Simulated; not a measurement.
**C6H12 (cis-3-Methyl-2-pentene): levels of theory compared**

Aim: a comparison of 6 runs (B3LYP/6-31G*, SVWN5/6-31G*, r2SCAN/6-31G*, MP2/6-31G*, CCSD/6-31G*) of C6H12 (cis-3-Methyl-2-pentene). 

Program for the calculation: unnamed code.

28 further runs of the same task are left out: 28 set aside as unsound or not needed. Runs told in other sessions of the task aren't counted.

### 1 The system as given

C6H12 has 18 atoms, charge 0, and is taken as a singlet. As SMILES, `C/C=C(/C)CC`. The C4–H11 distance was set to 1.971 Å, away from the relaxed value. At this shape a bond of the SMILES string is far longer than usual.

Bond lengths: C1–C2 1.491 Å, C2–C3 1.333 Å, C3–C4 1.498 Å, C3–C5 1.503 Å, C5–C6 1.526 Å, C1–H7 1.095 Å, C1–H8 1.090 Å, C1–H9 1.095 Å, C2–H10 1.089 Å, C4–H12 1.091 Å, C4–H13 1.096 Å, C5–H14 1.096 Å, C5–H15 1.092 Å, C6–H16 1.093 Å, C6–H17 1.092 Å, C6–H18 1.093 Å. Some angles: C1–C2–C3 127.7°, C2–C3–C4 120.9°, C2–C3–C5 123.9°, C4–C3–C5 115.2°, C3–C5–C6 112.7°, C1–C2–H10 115.1°, C3–C2–H10 117.2°, C2–C1–H7 111.0°, C2–C1–H8 113.0°, C2–C1–H9 110.7°.

### 2 A single-point energy at B3LYP/6-31G(d) (spherical functions) (run 1)

in.yaml

```yaml
crystal:
  periodic: [false, false, false]
  atoms:
    - {symbol: C, position_ang: [1.714748, 2.400557, 0.549522]}
    - {symbol: C, position_ang: [1.856808, 1.083177, -0.133938]}
    - {symbol: C, position_ang: [0.906318, 0.376737, -0.746838]}
    - {symbol: C, position_ang: [1.216468, -0.948023, -1.372508]}
    - {symbol: C, position_ang: [-0.529612, 0.811017, -0.844338]}
    - {symbol: C, position_ang: [-1.408352, 0.182467, 0.233882]}
    - {symbol: H, position_ang: [2.389278, 3.144197, 0.112392]}
    - {symbol: H, position_ang: [0.700598, 2.797637, 0.501022]}
    - {symbol: H, position_ang: [1.986748, 2.319527, 1.607242]}
    - {symbol: H, position_ang: [2.859078, 0.657957, -0.115118]}
    - {symbol: H, position_ang: [0.074920, -2.375120, -0.633130]}
    - {symbol: H, position_ang: [2.257668, -1.234423, -1.216738]}
    - {symbol: H, position_ang: [1.024518, -0.923663, -2.450908]}
    - {symbol: H, position_ang: [-0.915912, 0.529527, -1.830508]}
    - {symbol: H, position_ang: [-0.609022, 1.898647, -0.785578]}
    - {symbol: H, position_ang: [-2.453772, 0.475727, 0.111032]}
    - {symbol: H, position_ang: [-1.081852, 0.495087, 1.228322]}
    - {symbol: H, position_ang: [-1.363702, -0.908683, 0.199812]}
basis:
  gaussian: {orbitals: 6-31G_st_-spherical.json}
magnetization: {spin_polarized: false}
hamiltonian: {xc: {name: B3LYP}}
accuracy: high
output: {orbitals: {seedname: orbitals}}
```

The basis set 6-31G* is read from a file made from the Basis Set Exchange's data (not shown).

Run with:

```
$ dft run in.yaml --threads 1 --pin off --max-ram 3480MiB --events-out events.jsonl --progress --plain --runs-dir runs
```

The program printed:

```text
Warning: RAYON_NUM_THREADS=1 ignored (pool sized by the plan → 1); use --threads N
Functional definition: B3LYP
  name "B3LYP"
  parameter a0 = 0.2
  parameter ax = 0.72
  parameter ac = 0.81
  exchange = (1 - a0 - ax)*slater_x + ax*b88_x + a0*exact_x
  correlation = (1 - ac)*vwn_rpa_c + ac*lyp_c
2822 factors; integrals over basis functions are off by at most 3.9e-9 eV
mean field evaluation 1: about -6402.1878 eV, gradient 6.6e1 eV
mean field evaluation 2: about -6392.3173 eV, gradient 8.4e1 eV
mean field evaluation 4: about -6414.0679 eV, gradient 7.6e0 eV
mean field evaluation 8: about -6414.5988 eV, gradient 1.1e0 eV
mean field evaluation 16: about -6414.6028 eV, gradient 1.1e-4 eV
mean field -6414.60277248 eV, -235.7323039149 hartree, gradient 8.2e-8 eV, S^2 0.000000; 0 other end points of the search recorded, 0 dependent functions left out
reference -6414.60281597 eV, -235.7323055129 hartree; 24, 24 occupied and 84, 84 virtual orbitals, 2822 factors
Total energy: -6414.60281597 eV, -235.7323055129 hartree
```

Run time: 13 s. Hardware: 1 thread of Arm Neoverse V2, shared host; peak memory 0.47 GiB.

### 3 A single-point energy at SVWN5/6-31G(d) (spherical functions) (run 2)

input.yaml

```yaml
crystal:
  periodic: [false, false, false]
  atoms:
    - symbol: C
      position_ang: [1.714748, 2.400557, 0.549522]
    - symbol: C
      position_ang: [1.856808, 1.083177, -0.133938]
    - symbol: C
      position_ang: [0.906318, 0.376737, -0.746838]
    - symbol: C
      position_ang: [1.216468, -0.948023, -1.372508]
    - symbol: C
      position_ang: [-0.529612, 0.811017, -0.844338]
    - symbol: C
      position_ang: [-1.408352, 0.182467, 0.233882]
    - symbol: H
      position_ang: [2.389278, 3.144197, 0.112392]
    - symbol: H
      position_ang: [0.700598, 2.797637, 0.501022]
    - symbol: H
      position_ang: [1.986748, 2.319527, 1.607242]
    - symbol: H
      position_ang: [2.859078, 0.657957, -0.115118]
    - symbol: H
      position_ang: [0.074920, -2.375120, -0.633130]
    - symbol: H
      position_ang: [2.257668, -1.234423, -1.216738]
    - symbol: H
      position_ang: [1.024518, -0.923663, -2.450908]
    - symbol: H
      position_ang: [-0.915912, 0.529527, -1.830508]
    - symbol: H
      position_ang: [-0.609022, 1.898647, -0.785578]
    - symbol: H
      position_ang: [-2.453772, 0.475727, 0.111032]
    - symbol: H
      position_ang: [-1.081852, 0.495087, 1.228322]
    - symbol: H
      position_ang: [-1.363702, -0.908683, 0.199812]
basis:
  gaussian:
    orbitals: 6-31G_st_-spherical.json
output:
  orbitals: {seedname: orbitals}
accuracy: high
hamiltonian:
  xc: {name: SVWN5}
```

The basis set 6-31G* is read from a file made from the Basis Set Exchange's data (not shown).

Run with:

```
$ dft run input.yaml --threads 1 --pin off --max-ram 3480MiB --events-out events.jsonl --progress --plain --runs-dir runs
```

The program printed:

```text
Warning: RAYON_NUM_THREADS=1 ignored (pool sized by the plan → 1); use --threads N
Functional definition: SVWN5
  name "SVWN5"
  exchange = slater_x
  correlation = vwn5_c
2822 factors; integrals over basis functions are off by at most 3.9e-9 eV
mean field evaluation 1: about -6333.6379 eV, gradient 8.3e1 eV
mean field evaluation 2: about -6302.5251 eV, gradient 1.3e2 eV
mean field evaluation 4: about -6352.4312 eV, gradient 1.5e1 eV
mean field evaluation 8: about -6353.1265 eV, gradient 2.2e-1 eV
mean field evaluation 16: about -6353.1070 eV, gradient 1.2e-4 eV
mean field -6353.10700530 eV, -233.4723761543 hartree, gradient 3.9e-8 eV, S^2 0.000000; 0 other end points of the search recorded, 0 dependent functions left out
reference -6353.10700825 eV, -233.4723762628 hartree; 24, 24 occupied and 84, 84 virtual orbitals, 2822 factors
Total energy: -6353.10700825 eV, -233.4723762628 hartree
```

Run time: 9 s. Hardware: 1 thread of Arm Neoverse V2, shared host; peak memory 0.37 GiB.

Run 3 isn't shown in full; the table further down has it.

### 4 The energy at B3LYP/6-31G(d) (Cartesian functions) (run 4)

run.yaml

```yaml
crystal:
  periodic: [false, false, false]
  atoms:
    - {symbol: C, position_ang: [1.714748, 2.400557, 0.549522]}
    - {symbol: C, position_ang: [1.856808, 1.083177, -0.133938]}
    - {symbol: C, position_ang: [0.906318, 0.376737, -0.746838]}
    - {symbol: C, position_ang: [1.216468, -0.948023, -1.372508]}
    - {symbol: C, position_ang: [-0.529612, 0.811017, -0.844338]}
    - {symbol: C, position_ang: [-1.408352, 0.182467, 0.233882]}
    - {symbol: H, position_ang: [2.389278, 3.144197, 0.112392]}
    - {symbol: H, position_ang: [0.700598, 2.797637, 0.501022]}
    - {symbol: H, position_ang: [1.986748, 2.319527, 1.607242]}
    - {symbol: H, position_ang: [2.859078, 0.657957, -0.115118]}
    - {symbol: H, position_ang: [0.074920, -2.375120, -0.633130]}
    - {symbol: H, position_ang: [2.257668, -1.234423, -1.216738]}
    - {symbol: H, position_ang: [1.024518, -0.923663, -2.450908]}
    - {symbol: H, position_ang: [-0.915912, 0.529527, -1.830508]}
    - {symbol: H, position_ang: [-0.609022, 1.898647, -0.785578]}
    - {symbol: H, position_ang: [-2.453772, 0.475727, 0.111032]}
    - {symbol: H, position_ang: [-1.081852, 0.495087, 1.228322]}
    - {symbol: H, position_ang: [-1.363702, -0.908683, 0.199812]}
basis:
  gaussian:
    orbitals: "6-31G*"
hamiltonian:
  xc: {name: B3LYP}
accuracy: high
output: {orbitals: {seedname: orbitals}}
```

Run with:

```
$ dft run run.yaml --threads 1 --pin off --max-ram 3480MiB --events-out events.jsonl --progress --plain --runs-dir runs
```

The program printed:

```text
Warning: RAYON_NUM_THREADS=1 ignored (pool sized by the plan → 1); use --threads N
[... 7 set-up lines as earlier in the session ...]
2858 factors; integrals over basis functions are off by at most 3.4e-9 eV
mean field evaluation 1: about -6402.3610 eV, gradient 6.7e1 eV
mean field evaluation 2: about -6392.3905 eV, gradient 8.5e1 eV
mean field evaluation 4: about -6414.2821 eV, gradient 7.8e0 eV
mean field evaluation 8: about -6414.7211 eV, gradient 1.0e0 eV
mean field evaluation 16: about -6414.7243 eV, gradient 9.2e-5 eV
mean field -6414.72431514 eV, -235.7367705251 hartree, gradient 5.6e-8 eV, S^2 0.000000; 0 other end points of the search recorded, 0 dependent functions left out
reference -6414.72435867 eV, -235.7367721250 hartree; 24, 24 occupied and 90, 90 virtual orbitals, 2858 factors
Total energy: -6414.72435867 eV, -235.7367721250 hartree
```

Wall time 14 s (1 thread of Arm Neoverse V2, shared host); peak memory 0.5 GiB.

Run 5 isn't shown in full; the table further down has it.

### 5 The energy at CCSD/6-31G(d) (spherical functions) (run 6)

job.yaml

```yaml
crystal:
  periodic: [false, false, false]
  atoms:
    - {symbol: C, position_ang: [1.714748, 2.400557, 0.549522]}
    - {symbol: C, position_ang: [1.856808, 1.083177, -0.133938]}
    - {symbol: C, position_ang: [0.906318, 0.376737, -0.746838]}
    - {symbol: C, position_ang: [1.216468, -0.948023, -1.372508]}
    - {symbol: C, position_ang: [-0.529612, 0.811017, -0.844338]}
    - {symbol: C, position_ang: [-1.408352, 0.182467, 0.233882]}
    - {symbol: H, position_ang: [2.389278, 3.144197, 0.112392]}
    - {symbol: H, position_ang: [0.700598, 2.797637, 0.501022]}
    - {symbol: H, position_ang: [1.986748, 2.319527, 1.607242]}
    - {symbol: H, position_ang: [2.859078, 0.657957, -0.115118]}
    - {symbol: H, position_ang: [0.074920, -2.375120, -0.633130]}
    - {symbol: H, position_ang: [2.257668, -1.234423, -1.216738]}
    - {symbol: H, position_ang: [1.024518, -0.923663, -2.450908]}
    - {symbol: H, position_ang: [-0.915912, 0.529527, -1.830508]}
    - {symbol: H, position_ang: [-0.609022, 1.898647, -0.785578]}
    - {symbol: H, position_ang: [-2.453772, 0.475727, 0.111032]}
    - {symbol: H, position_ang: [-1.081852, 0.495087, 1.228322]}
    - {symbol: H, position_ang: [-1.363702, -0.908683, 0.199812]}
basis:
  gaussian:
    orbitals: 6-31G_st_-spherical.json
correlation:
  method: ccsd
  frozen_orbitals: {C: 1, H: 0}
accuracy: high
scf:
  omitted_lower_state_checks: [cluster_reference, increment]
```

The basis set 6-31G* is read from a file made from the Basis Set Exchange's data (not shown).

Run with:

```
$ dft run job.yaml --threads 1 --pin off --max-ram 3480MiB --events-out events.jsonl --progress --plain --runs-dir runs
```

The program printed:

```text
Warning: RAYON_NUM_THREADS=1 ignored (pool sized by the plan → 1); use --threads N
Functional definition: HF
  name "HF"
  exchange = exact_x
  correlation = 0
these checks for a lower state are left out or cut short: cluster_reference, increment
2822 factors; integrals over basis functions are off by at most 3.9e-9 eV
mean field evaluation 1: about -6364.9778 eV, gradient 3.2e1 eV
mean field evaluation 2: about -6364.9784 eV, gradient 3.2e1 eV
mean field evaluation 4: about -6368.3940 eV, gradient 3.9e0 eV
mean field evaluation 8: about -6368.4541 eV, gradient 5.7e-4 eV
mean field -6368.45414549 eV, -234.0363731534 hartree, gradient 1.2e-8 eV, S^2 0.000000; 0 other end points of the search recorded, 0 dependent functions left out; unrestricted orbitals would lower it
6 core orbitals not correlated: weight in the atoms' cores, before any rotation towards them, 1.000 or more for the frozen orbitals, at most 0.000 for the correlated occupied ones
reference -6368.45414549 eV, -234.0363731534 hartree; 18, 18 occupied and 84, 84 virtual orbitals, 2822 factors
second order -21.46560584 eV of doubles, -0.00000000 eV of singles
cycle   1  -22.67352856 eV  change    -1.2e0 eV  update   1.3e-1
cycle   2  -23.50594464 eV  change   -8.3e-1 eV  update   5.0e-2
cycle   3  -23.72290986 eV  change   -2.2e-1 eV  update   2.4e-2
cycle   4  -23.71378937 eV  change    9.1e-3 eV  update   7.3e-3
cycle   5  -23.71246671 eV  change    1.3e-3 eV  update   2.5e-3
cycle   6  -23.71216753 eV  change    3.0e-4 eV  update   9.1e-4
cycle   7  -23.71179609 eV  change    3.7e-4 eV  update   3.3e-4
cycle   8  -23.71193301 eV  change   -1.4e-4 eV  update   1.5e-4
cycle   9  -23.71199662 eV  change   -6.4e-5 eV  update   6.4e-5
cycle  10  -23.71196828 eV  change    2.8e-5 eV  update   3.2e-5
cycle  11  -23.71197901 eV  change   -1.1e-5 eV  update   1.5e-5
cycle  12  -23.71197841 eV  change    6.0e-7 eV  update   5.1e-6
cycle  13  -23.71198199 eV  change   -3.6e-6 eV  update   1.8e-6
cycle  14  -23.71198410 eV  change   -2.1e-6 eV  update   8.2e-7
cycle  15  -23.71198451 eV  change   -4.1e-7 eV  update   2.9e-7
cycle  16  -23.71198437 eV  change    1.4e-7 eV  update   1.3e-7
cycle  17  -23.71198427 eV  change    1.1e-7 eV  update   7.0e-8
cycle  18  -23.71198428 eV  change   -1.0e-8 eV  update   4.3e-8
cycle  19  -23.71198446 eV  change   -1.8e-7 eV  update   2.7e-7
cycle  20  -23.71198462 eV  change   -1.6e-7 eV  update   1.1e-7
cycle  21  -23.71198471 eV  change   -9.5e-8 eV  update   3.7e-8
cycle  22  -23.71198475 eV  change   -3.2e-8 eV  update   1.5e-8
cycle  23  -23.71198476 eV  change   -1.7e-8 eV  update   6.4e-9
cycle  24  -23.71198477 eV  change   -3.0e-9 eV  update   2.4e-9
cycle  25  -23.71198477 eV  change   -1.0e-9 eV  update  8.3e-10
Total energy: -6392.16613025 eV, -234.9077725210 hartree
Checks for a lower state left out: cluster_reference, increment
```

Wall time 51 s (1 thread of Arm Neoverse V2, shared host); peak memory 1.1 GiB.

### 6 Overview of the runs

```
run                                level  Cartesian functions  frozen core orbitals  energy (Eh)  HOMO energy (eV)  LUMO energy (eV)  HOMO–LUMO gap (eV)  wall time
  1   B3LYP/6-31G* (spherical functions)                   no                     –  -235.732306             -6.19             -1.57                4.62       13 s
  2   SVWN5/6-31G* (spherical functions)                   no                     –  -233.472376             -5.43             -2.29                3.14        9 s
  3  r2SCAN/6-31G* (spherical functions)                   no                     –  -235.565514             -5.60             -2.17                3.43       21 s
  4   B3LYP/6-31G* (Cartesian functions)                  yes                     –  -235.736772             -6.19             -1.57                4.62       14 s
  5     MP2/6-31G* (spherical functions)                   no                     6  -234.825220                 –                 –                   –      6.9 s
  6    CCSD/6-31G* (spherical functions)                   no                     6  -234.907773                 –                 –                   –       51 s
```

### 7 What came out

| quantity | value |
| --- | --- |
| run 6: total energy | -234.90777 Eh |
| run 6: correlation energy (6 core orbitals frozen) | -871.4 mEh |
| run 6: T1 diagnostic | 0.015 |

In words: Over runs 1, 2, 3, 4 the HOMO–LUMO gap runs from 3.14 eV (SVWN5/6-31G*) to 4.62 eV (B3LYP/6-31G*). Totals of different functionals can't be ranked against each other. In runs 5, 6 the log says that unrestricted orbitals would lower the reference, so the values rest on an unstable closed-shell determinant (other closed-shell runs at this shape may share the fault). In all runs a closed-shell determinant meets a far-stretched bond; if it breaks into open shells, such a determinant describes it badly, and no broken-symmetry solution was shown. All runs together took 1.9 min, the longest 51 s.
